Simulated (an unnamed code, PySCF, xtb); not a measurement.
Isomers of C3H7Cl. Isolated molecules, 0 K electronic values unless said otherwise. One relaxed conformer stands for each flexible species; it need not be the lowest. Strings in code marks are SMILES.

Quantity: electronic energy of isomers of C3H7Cl relative to `CC(C)Cl`, in kcal/mol.

Level 1: frozen-core CCSD(T)/cc-pVTZ // PBE0-D3(BJ)/def2-TZVP (unnamed code)
Level 2: PBE-D3(BJ)/def2-TZVP // PBE0-D3(BJ)/def2-TZVP (PySCF)
Level 3: HF/cc-pVTZ // PBE0-D3(BJ)/def2-TZVP (unnamed code)
Level 4: GFN2-xTB (xtb)

```csv
species,level 1,level 2,level 3,level 4
`CCCCl` (C–C–C–Cl torsion 180°),2.76,2.67,1.78,3.04
```
